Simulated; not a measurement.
Atom: Bi, charge 0, multiplicity 4.

Total electronic energies in hartree. Cores are frozen in the correlated levels unless marked. Open shells are spin-unrestricted. No spin-orbit coupling. The frozen core is the preceding noble-gas configuration, with the filled d and f shells of earlier blocks. Past Kr the def2 sets carry scalar-relativistic core potentials. Basis-set limits of correlation are two-point, X^-3; Hartree-Fock from the larger set.

```
level                                 program  energy (Eh)
------------------------------------  -------  -----------
RI-HF/def2-QZVPP                      unnamed   -213.59447
RI-HF/def2-QZVPPD                     unnamed   -213.59447
r2SCAN/def2-TZVPD                     unnamed   -214.71775
BHLYP/def2-TZVPD                      unnamed   -214.50207
wB97X/def2-TZVPD                      unnamed   -214.63426
RPA@PBE/def2-TZVPP                    unnamed   -213.69317
MP2/def2-QZVPP                        unnamed   -213.65030
CCSDT(Q)/def2-SVP                     unnamed   -213.63920
CCSD(T)/CBS(def2-TZVPPD,def2-QZVPPD)  unnamed    -213.6646
```

Totals of different functionals don't rank their quality; only differences between species are comparable.

The program is a first-principles code.
